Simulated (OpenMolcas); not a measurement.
# HNO (nitroxyl) at MP2/def2-TZVP, part 2 of 2

OpenMolcas 26.06. Earlier steps stand in the parts before.

### Step 3. The distorted shape at the same level

The input, input.xyz:

```xyz
3

N     -0.297604     0.196001    -0.138434
O      0.746916     0.316811     0.442496
H     -0.492640    -0.715240    -0.351380
```

The input, job.input:

```
>>> EXPORT MOLCAS_PRINT=2

&GATEWAY
 BASLIB
 $CurrDir
 COORD
 input.xyz
 BASIS
 def2-TZVP
 GROUP
 NoSym

&SEWARD

&SCF
 PRORBITALS
 0

&MBPT2
 FROZEN
 2
```

The basis set def2-TZVP is read from a file made from the Basis Set Exchange's data (not shown).

Command:

```sh
$ export MOLCAS_MEM=1860
$ pymolcas job.input > job.log
```

The log of the run:

```text
--- Start Module: gateway ---

                                              &GATEWAY

                       available to each process: 1.9 GB of memory, 1 thread

 Basis Set     1 Label: N.DEF2-TZVP
 Basis set is read from library:.
 basistype.tbl is not found

 Basis Set     2 Label: O.DEF2-TZVP
 Basis set is read from library:.
 basistype.tbl is not found

 Basis Set     3 Label: H.DEF2-TZVP
 Basis set is read from library:.
 basistype.tbl is not found

++    Symmetry information:
      ---------------------

                    Character Table for C1

                             E
                    a        1  x, y, xy, Rz, z, xz, Ry, yz, Rx, I
--

++    Basis set information:
      ----------------------

      Basis set label: N.DEF2-TZVP.........

      Electronic valence basis set:
      ------------------
      Associated Effective Charge   7.000000 au
      Associated Actual Charge      7.000000 au
      Nuclear Model: Point charge

      Shell  nPrim  nBasis  Cartesian Spherical Contaminant
         s      11       5        X
         p       6       3        X
         d       2       2                 X
         f       1       1                 X

      Basis set label: O.DEF2-TZVP.........

      Electronic valence basis set:
      ------------------
      Associated Effective Charge   8.000000 au
      Associated Actual Charge      8.000000 au
      Nuclear Model: Point charge

      Shell  nPrim  nBasis  Cartesian Spherical Contaminant
         s      11       5        X
         p       6       3        X
         d       2       2                 X
         f       1       1                 X

      Basis set label: H.DEF2-TZVP.........

      Electronic valence basis set:
      ------------------
      Associated Effective Charge   1.000000 au
      Associated Actual Charge      1.000000 au
      Nuclear Model: Point charge

      Shell  nPrim  nBasis  Cartesian Spherical Contaminant
         s       5       3        X
         p       1       1        X
--

++    Molecular structure info:
      -------------------------

                    ************************************************
                    **** Cartesian Coordinates / bohr, angstrom ****
                    ************************************************

     Center  Label                x              y              z                     x              y              z
        1      N1              -0.562390       0.370388      -0.261602             -0.297604       0.196001      -0.138434
        2      O2               1.411467       0.598686       0.836196              0.746916       0.316811       0.442496
        3      H3              -0.930955      -1.351608      -0.664012             -0.492640      -0.715240      -0.351380

                    ***************************************
                    *    InterNuclear Distances / bohr    *
                    ***************************************

               1 N1            2 O2            3 H3
    1 N1       0.000000
    2 O2       2.270108        0.000000
    3 H3       1.806390        3.397235        0.000000

                    *******************************************
                    *    InterNuclear Distances / angstrom    *
                    *******************************************

               1 N1            2 O2            3 H3
    1 N1       0.000000
    2 O2       1.201290        0.000000
    3 H3       0.955900        1.797740        0.000000

                    **************************************
                    *    Valence Bond Angles / degree    *
                    **************************************
                          Atom centers                 Phi
                      2 O2       1 N1       3 H3       112.40
--

            Nuclear Potential Energy             30.89841476 au

--- Stop Module: gateway /rc=_RC_ALL_IS_WELL_ ---

--- Start Module: seward ---

                                              &SEWARD

                       available to each process: 1.9 GB of memory, 1 thread

               SEWARD will generate:
                  Multipole Moment integrals up to order  2
                  Kinetic Energy integrals
                  Nuclear Attraction integrals (point charge)
                  One-Electron Hamiltonian integrals
                  Velocity integrals
                  Orbital angular momentum around (  0.4439   0.4322   0.2916 )
                  Velocity quadrupole around (  0.4439   0.4322   0.2916 )
                  Two-Electron Repulsion integrals

                   Integrals are discarded if absolute value <: 1.00E-14
                   Integral cutoff threshold is set to       <: 1.00E-16

            Nuclear Potential Energy             30.89841476 au

      Basis set specifications :
      Symmetry species         a
      Basis functions           68

--- Stop Module: seward /rc=_RC_ALL_IS_WELL_ ---
--- Module seward spent 1 second ---

--- Start Module: scf ---

                                                &SCF

                       available to each process: 1.9 GB of memory, 1 thread

++    Input section:
      --------------

      Header of the integral files:

      Cartesian coordinates in angstrom:
      -----------------------------------------------------
      No.  Label        X            Y            Z
      -----------------------------------------------------
       1   N1        -0.29760400   0.19600100  -0.13843400
       2   O2         0.74691600   0.31681100   0.44249600
       3   H3        -0.49264000  -0.71524000  -0.35138000
      -----------------------------------------------------
      Nuclear repulsion energy =   30.89841476
--

++    Orbital specifications:
      -----------------------

      Symmetry species               1
                                     a
      Frozen orbitals                0
      Occupied orbitals              8
      Secondary orbitals            60
      Deleted orbitals               0
      Total number of orbitals      68
      Number of basis functions     68
--

      Molecular charge                           0.000

++    Optimization specifications:
      ----------------------------

      SCF Algorithm: Conventional
      Minimized density differences are used
      Number of density matrices in core                 5
      Maximum number of NDDO SCF iterations            400
      Maximum number of HF SCF iterations              400
      Threshold for SCF energy change             1.00E-09
      Threshold for density matrix                1.00E-04
      Threshold for Fock matrix                   1.50E-04
      Threshold for linear dependence             1.00E-09
      Threshold at which DIIS is turned on        1.50E-01
      Maximum depth in the DIIS procedure                5
      Maximum depth in the BFGS Hessian update          30
      Threshold at which QNR/C2DIIS is turned on  7.50E-02
      Threshold for Norm(delta) (QNR/C2DIIS)      1.00E-03
      All orbitals punched on: SCFORB
--

      Input vectors read from INPORB
      Orbital file label: *Guess orbitals

++ Convergence information
                                   SCF        iterations: Energy and convergence statistics

Iter     Tot. SCF        One-elec.       Two-elec.     Energy      Max Dij or  Max Fij      DNorm      TNorm      AccCon     Time
         Energy          Energy          Energy        Change      Delta Norm                                                in Sec.
   1  -129.565653096  -237.446747562    76.982679702   0.00E+00    1.85E-01*   1.15E-01*    3.78E+00   8.82E+01   None         0.
   2  -129.814930539  -239.202166670    78.488821367  -2.49E-01*   1.25E-01*   4.65E-02*    9.21E-01   8.92E+01   EDIIS        0.
   3  -129.830666563  -238.726750449    77.997669122  -1.57E-02*   2.56E-02*   2.19E-02*    4.09E-01   8.89E+01   c2DIIS       0.
   4  -129.837687053  -238.707169336    77.971067519  -7.02E-03*   2.23E-02*   1.09E-02*    1.07E-01   8.89E+01   QNRc2DIIS    0.
   5  -129.838073760  -238.818067695    78.081579171  -3.87E-04*   8.64E-03*   7.38E-03*    3.82E-02   8.90E+01   QNRc2DIIS    0.
   6  -129.838462530  -238.771834699    78.034957404  -3.89E-04*   2.78E-03*   8.15E-04*    7.03E-03   8.90E+01   QNRc2DIIS    0.
   7  -129.838475019  -238.762979075    78.026089292  -1.25E-05*   6.78E-04    2.06E-04*    2.01E-03   8.90E+01   QNRc2DIIS    0.
   8  -129.838475637  -238.767357088    78.030466687  -6.18E-07*   2.78E-04    8.43E-05     6.83E-04   8.90E+01   QNRc2DIIS    0.
   9  -129.838475770  -238.765751624    78.028861089  -1.33E-07*   8.86E-05    2.58E-05     2.38E-04   8.90E+01   QNRc2DIIS    0.
  10  -129.838475783  -238.765682969    78.028792421  -1.31E-08*   3.89E-05    8.87E-06     7.60E-05   8.90E+01   QNRc2DIIS    0.
  11  -129.838475785  -238.765728442    78.028837892  -1.84E-09*   4.35E-06    1.38E-06     4.00E-05   8.90E+01   QNRc2DIIS    0.
  12  -129.838475785  -238.765735438    78.028844888  -3.88E-11    1.56E-06    5.20E-07     1.28E-05   8.90E+01   QNRc2DIIS    0.

       Convergence after  12 Iterations
--

 *****************************************************************************************************************************
 *                                             SCF/KS-DFT Program, Final results                                             *
 *                                                       Final Results                                                       *
 *****************************************************************************************************************************

::    Total SCF energy                               -129.8384757853
      One-electron energy                            -238.7657354378
      Two-electron energy                              78.0288448884
      Nuclear repulsion energy                         30.8984147641
      Kinetic energy (interpolated)                   129.8082738135
      Virial theorem                                    1.0002326660
      Total spin, S(S+1)                                0.0000000000
      Total spin, S                                     0.0000000000
      Max non-diagonal density matrix element           0.0000014652
      Max non-diagonal Fock matrix element              0.0000003133

      No orbitals printed

++    Molecular charges:
      ------------------

      Mulliken charges per centre
      ---------------------------

                N1      O2      H3
      Total    6.9374  8.2623  0.8003

      N-E      0.0626 -0.2623  0.1997

      Total electronic charge=   16.000000

      Total            charge=   -0.000000
--

++    Molecular properties:
      ---------------------

      Charge (e):
                      =   -0.0000
      Dipole Moment (debye):
      Origin of the operator (angstrom)=    0.2349    0.2287    0.1543
                   X= -9.1717E-01               Y= -1.7614E+00               Z= -7.0470E-01           Total=  2.1072E+00
      Quadrupole Moment (debye*angstrom):
      Origin of the operator (angstrom)=    0.2349    0.2287    0.1543
                  XX= -1.1614E+01              XY=  1.5349E+00              XZ= -4.1875E-01              YY= -1.0500E+01
                  YZ=  8.3390E-01              ZZ= -1.0638E+01
      In traceless form (debye*angstrom)
                  XX= -1.0446E+00              XY=  2.3023E+00              XZ= -6.2813E-01              YY=  6.2635E-01
                  YZ=  1.2508E+00              ZZ=  4.1821E-01
--

--- Stop Module: scf /rc=_RC_ALL_IS_WELL_ ---
--- Module scf spent 1 second ---

--- Start Module: mbpt2 ---

                                               &MBPT2

                       available to each process: 1.9 GB of memory, 1 thread

WARNING!
Default frozen orbitals as non valence orbitals is overwritten by user input.
Default values:   2

      Cartesian coordinates in angstrom:
      -----------------------------------------------------
      No.  Label        X            Y            Z
      -----------------------------------------------------
       1   N1        -0.29760400   0.19600100  -0.13843400
       2   O2         0.74691600   0.31681100   0.44249600
       3   H3        -0.49264000  -0.71524000  -0.35138000
      -----------------------------------------------------
      Nuclear repulsion energy =   30.89841476

      Contents of RUNFILE file:
      -------------------------

      Symmetry species                           1
                                                 a
      Number of basis functions                 68
      Frozen occupied orbitals                   2
      Active occupied orbitals                   6
      Active external orbitals                  60
      Deleted external orbitals                  0

      Reference numbers of frozen occupied orbitals according to the original input sequence
      symmetry species 1                        1  2

      Energies of the active occupied orbitals

      symmetry species 1                    -1.533393     -1.023116     -0.757680     -0.667775     -0.596489
                                            -0.429001

      Energies of the active external orbitals

      symmetry species 1                     0.081409      0.142090      0.309913      0.442483      0.467680
                                             0.526432      0.548260      0.634755      0.647005      0.661141
                                             0.741330      0.907065      1.111009      1.235094      1.336809
                                             1.404272      1.659104      1.754389      1.800505      2.073479
                                             2.164762      2.177939      2.211015      2.276878      2.312513
                                             2.458907      2.524646      2.689530      2.937888      3.058667
                                             3.172837      3.223307      3.408711      4.137046      4.141329
                                             4.259252      4.388794      4.565090      4.584284      4.839468
                                             4.939556      5.050658      5.089887      5.216202      5.451477
                                             5.548663      5.557919      5.815511      5.932867      6.180597
                                             6.732584      6.734113      6.782404      6.904697      7.302770
                                             7.369089      7.491551      7.681835     32.942085     45.119943

      ********************************************************************************************************
      *                                               Results                                                *
      ********************************************************************************************************

 Conventional algorithm used...

       SCF energy                           =     -129.8384757853 a.u.
       Second-order correlation energy      =       -0.4266820917 a.u.

       Total energy                         =     -130.2651578770 a.u.
       Reference weight ( Cref**2 )         =        0.89462

::    Total MBPT2 energy                             -130.2651578770

       Zeroth-order energy (E0)             =      -51.8096308969 a.u.

       Shanks-type energy S1(E)             =     -130.2675039148 a.u.

       Data processing and timing information:

       Section                                              time(sec)
                                                          CPU  Elapsed

      Input data processing                              0.03      0.03
      Transformation of integrals                        0.06      0.07
      MBPT2 calculations (BJAI)                          0.00      0.00
      Total MBPT2 calculations                           0.09      0.10

--- Stop Module: mbpt2 /rc=_RC_ALL_IS_WELL_ ---

.##################.
.# Happy landing! #.
.##################.

    Timing: Wall=2.72 User=2.04 System=0.62
```

Wall time 2.9 s (1 thread of Arm Neoverse V2, shared host); peak memory 0.41 GiB.

### Step 4. Outcome

What follows sums up all 2 parts.

At MP2/def2-TZVP, 2 core orbitals frozen:

| quantity | value |
| --- | --- |
| first shape: total energy | -130.27259 Eh |
| first shape: dipole moment (mean-field density) | 2.04 D |
| first shape: HOMO energy (Hartree–Fock orbitals) | -11.52 eV |
| first shape: LUMO energy (Hartree–Fock orbitals) | 2.23 eV |
| first shape: HOMO–LUMO gap (Hartree–Fock orbitals) | 13.75 eV |
| first shape: correlation energy (2 core orbitals frozen) | -430.7 mEh |
| distorted shape: total energy | -130.26516 Eh |
| distorted shape: dipole moment (mean-field density) | 2.11 D |
| distorted shape: HOMO energy (Hartree–Fock orbitals) | -11.67 eV |
| distorted shape: LUMO energy (Hartree–Fock orbitals) | 2.22 eV |
| distorted shape: HOMO–LUMO gap (Hartree–Fock orbitals) | 13.89 eV |
| distorted shape: correlation energy (2 core orbitals frozen) | -426.7 mEh |
| energy change with the N1–H3 bond shortened from 1.062 to 0.956 Å | 0.202 eV |

What this shows: With the N1–H3 bond shortened from 1.062 to 0.956 Å the energy rises by 0.20 eV (19.5 kJ/mol). The first shape isn't relaxed at this level, so the change isn't measured from a minimum. Mulliken charges (first shape) of the mean-field density run from -0.25 on O2 to +0.21 on H3; they depend strongly on the basis.
